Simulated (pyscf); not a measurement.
`[NH2][SiH2][NH][SiH2][NH2]` + `[SiH2]` [singlet] -> `[NH2][SiH2][NH][SiH2][NH][SiH3]`, an insertion (singlet surface; H–N broken, N–Si, H–Si formed). Optimised with ωB97X-D3(BJ)/def2-SVP in PySCF. Energies in eV from the separated reactants.

Small-basis levels: PySCF, no dispersion term, spherical d functions. AM1 to PM7: differences of heats of formation from MOPAC, which are fitted to 298 K values and so differ in kind from electronic energies by zero-point and thermal terms. GFN2-xTB: tblite. Cost: rough CPU time at the saddle relative to B3LYP/6-31G*, from one job on a shared machine.

```json
[
 {"level": "SVWN5/6-31G*", "barrier": "(withheld)", "reaction energy": "-3.24", "cost": "1"},
 {"level": "PBE/6-31G*", "barrier": "-0.14", "reaction energy": "-2.83", "cost": "2"},
 {"level": "B3LYP/6-31G*", "barrier": "0.31", "reaction energy": "-2.73", "cost": "1"},
 {"level": "M06-2X/6-31G*", "barrier": "0.19", "reaction energy": "-3.02", "cost": "3"},
  {"level": "GFN2-xTB", "barrier": "(withheld)", "reaction energy": "-3.11", "cost": "–"},
  {"level": "AM1", "barrier": "-0.37", "reaction energy": "-3.44", "cost": "–"},
  {"level": "PM3", "barrier": "-1.21", "reaction energy": "-3.63", "cost": "–"},
 {"level": "ωB97M-D3(BJ)/def2-TZVP", "barrier": "(withheld)", "reaction energy": "-2.96", "cost": "–"}
]
```

Task: Some entries are withheld; supply them.

Result: 
- SVWN5/6-31G*, barrier: -0.64
- GFN2-xTB, barrier: 0.07
- ωB97M-D3(BJ)/def2-TZVP, barrier: 0.24

Against the last row the barrier runs from -1.46 (PM3) to +0.06 eV (B3LYP/6-31G*). At SVWN5/6-31G*, PBE/6-31G*, AM1, PM3 this geometry lies under one side, so the entry may be no barrier of that level: it is a single point on another level's saddle. ωB97M-D3(BJ)/def2-TZVP has limits of its own. On the reactant side the descent ends in an adduct with a N–Si contact, 1.49 eV under the separated species and 1.57 eV under the saddle at ωB97X-D3(BJ)/def2-TZVP. What is counted as formed (N–Si) is already present as a longer contact in the reactant adduct; forming that adduct is a step of its own. At ωB97X-D3(BJ)/def2-TZVP the barrier from the zero used here is 0.08 eV. This is the saddle that the search found; another between the same sides may lie lower.
